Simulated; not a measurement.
Born–Oppenheimer molecular dynamics of F$_{2}$H$_{2}$Si (5 atoms, charge 0, multiplicity 1). It starts at the highest image of a converged band, a first-order saddle point between two minima.

These are results of an electronic-structure code, RKS PBE0-D4/def2-SVP, not measurements.

```json
{
  "ensemble": "NVE (velocity Verlet)",
  "time step": "0.5 fs",
  "steps asked": "200",
  "starting velocities drawn for": "100 K",
  "seed": "10645"
}
```

Frames 0.5 fs apart, positions in Å, forces in eV/Å.

Velocities at 30.0 fs (Å/ps):

```
Si -2.34 -3.72 5.81
H 31.51 -7.48 -113.64
F -4.41 1.85 -6.28
H 68.67 6.52 2.58
F 2.55 3.71 3.58
```

```xyz
5
Properties=species:S:1:pos:R:3:forces:R:3 time_fs=30.0 energy_less_start_eV=-1.111 T=2964
Si -0.048 -0.013 0.350 -12.08 -0.60 -0.12
H -1.594 -0.142 1.159 2.79 -0.43 0.83
F 1.418 0.061 0.288 7.08 -0.17 0.56
H -0.644 1.266 -0.019 0.91 0.88 -0.98
F -0.627 -1.248 -0.559 1.30 0.32 -0.30
5
Properties=species:S:1:pos:R:3:forces:R:3 time_fs=30.5 energy_less_start_eV=-1.152 T=3068
Si -0.049 -0.014 0.353 -11.79 -0.56 -0.27
H -1.575 -0.146 1.103 2.59 -0.42 1.13
F 1.416 0.062 0.285 7.10 -0.23 0.60
H -0.609 1.270 -0.019 0.80 1.04 -1.01
F -0.626 -1.246 -0.557 1.30 0.18 -0.44
5
Properties=species:S:1:pos:R:3:forces:R:3 time_fs=31.0 energy_less_start_eV=-1.209 T=3214
Si -0.052 -0.016 0.356 -11.26 -0.45 -0.48
H -1.550 -0.152 1.050 2.29 -0.40 1.46
F 1.415 0.063 0.282 6.98 -0.31 0.64
H -0.572 1.277 -0.021 0.69 1.15 -1.01
F -0.624 -1.245 -0.556 1.30 0.02 -0.61
5
Properties=species:S:1:pos:R:3:forces:R:3 time_fs=31.5 energy_less_start_eV=-1.273 T=3377
Si -0.056 -0.018 0.359 -10.49 -0.24 -0.75
H -1.519 -0.158 1.000 1.87 -0.38 1.83
F 1.415 0.064 0.279 6.74 -0.41 0.69
H -0.532 1.287 -0.026 0.59 1.19 -0.99
F -0.623 -1.243 -0.554 1.29 -0.16 -0.78
5
Properties=species:S:1:pos:R:3:forces:R:3 time_fs=32.0 energy_less_start_eV=-1.330 T=3522
Si -0.060 -0.020 0.362 -9.46 0.07 -1.10
H -1.484 -0.165 0.955 1.30 -0.36 2.24
F 1.416 0.065 0.276 6.39 -0.51 0.76
H -0.492 1.299 -0.033 0.49 1.16 -0.93
F -0.621 -1.241 -0.552 1.27 -0.35 -0.97
5
Properties=species:S:1:pos:R:3:forces:R:3 time_fs=32.5 energy_less_start_eV=-1.365 T=3609
Si -0.066 -0.022 0.364 -8.14 0.50 -1.54
H -1.445 -0.173 0.915 0.54 -0.35 2.71
F 1.418 0.065 0.273 5.95 -0.63 0.83
H -0.451 1.314 -0.042 0.40 1.03 -0.84
F -0.619 -1.239 -0.551 1.25 -0.56 -1.17
5
Properties=species:S:1:pos:R:3:forces:R:3 time_fs=33.0 energy_less_start_eV=-1.362 T=3598
Si -0.072 -0.024 0.367 -6.53 1.04 -2.06
H -1.406 -0.182 0.881 -0.43 -0.35 3.23
F 1.420 0.066 0.271 5.45 -0.75 0.90
H -0.408 1.332 -0.054 0.30 0.83 -0.72
F -0.617 -1.237 -0.550 1.22 -0.77 -1.36
5
Properties=species:S:1:pos:R:3:forces:R:3 time_fs=33.5 energy_less_start_eV=-1.313 T=3471
Si -0.078 -0.026 0.369 -4.68 1.67 -2.65
H -1.367 -0.192 0.856 -1.57 -0.38 3.79
F 1.424 0.067 0.268 4.90 -0.87 0.98
H -0.365 1.352 -0.067 0.18 0.55 -0.57
F -0.614 -1.236 -0.549 1.17 -0.97 -1.55
5
Properties=species:S:1:pos:R:3:forces:R:3 time_fs=34.0 energy_less_start_eV=-1.225 T=3251
Si -0.085 -0.028 0.372 -2.71 2.35 -3.27
H -1.332 -0.202 0.839 -2.77 -0.44 4.33
F 1.427 0.067 0.266 4.33 -0.99 1.06
H -0.321 1.373 -0.081 0.04 0.24 -0.40
F -0.612 -1.234 -0.548 1.12 -1.15 -1.71
5
Properties=species:S:1:pos:R:3:forces:R:3 time_fs=34.5 energy_less_start_eV=-1.131 T=3015
Si -0.092 -0.029 0.373 -0.84 3.02 -3.86
H -1.304 -0.214 0.833 -3.85 -0.52 4.81
F 1.432 0.067 0.263 3.75 -1.11 1.13
H -0.277 1.394 -0.097 -0.12 -0.09 -0.23
F -0.609 -1.233 -0.547 1.05 -1.30 -1.85
5
Properties=species:S:1:pos:R:3:forces:R:3 time_fs=35.0 energy_less_start_eV=-1.076 T=2881
Si -0.100 -0.030 0.375 0.69 3.62 -4.31
H -1.285 -0.227 0.838 -4.56 -0.58 5.12
F 1.437 0.068 0.261 3.19 -1.21 1.20
H -0.234 1.415 -0.112 -0.30 -0.42 -0.06
F -0.606 -1.231 -0.547 0.98 -1.41 -1.95
5
Properties=species:S:1:pos:R:3:forces:R:3 time_fs=35.5 energy_less_start_eV=-1.104 T=2956
Si -0.107 -0.032 0.376 1.67 4.08 -4.55
H -1.277 -0.241 0.856 -4.71 -0.58 5.20
F 1.442 0.068 0.259 2.66 -1.30 1.26
H -0.191 1.436 -0.129 -0.50 -0.72 0.11
F -0.604 -1.230 -0.546 0.89 -1.48 -2.01
```

Of the whole run (100 fs, mean temperature of the second half 4260 K): The conserved energy stayed within 1.7 meV per atom of its start (net change -0.24 meV per atom), so the integration is sound. The kinetic energy rose, since the run started high on the potential surface and went downhill. A run of 0.1 ps of so small a system gives no equilibrium averages. The orbitals stay closed-shell, which can raise the energy where a bond breaks towards radicals; this wasn't checked here.

Run time: 3.4 min on 1 thread of Arm Neoverse V2, with other jobs on the host, peak memory 0.099 GiB.
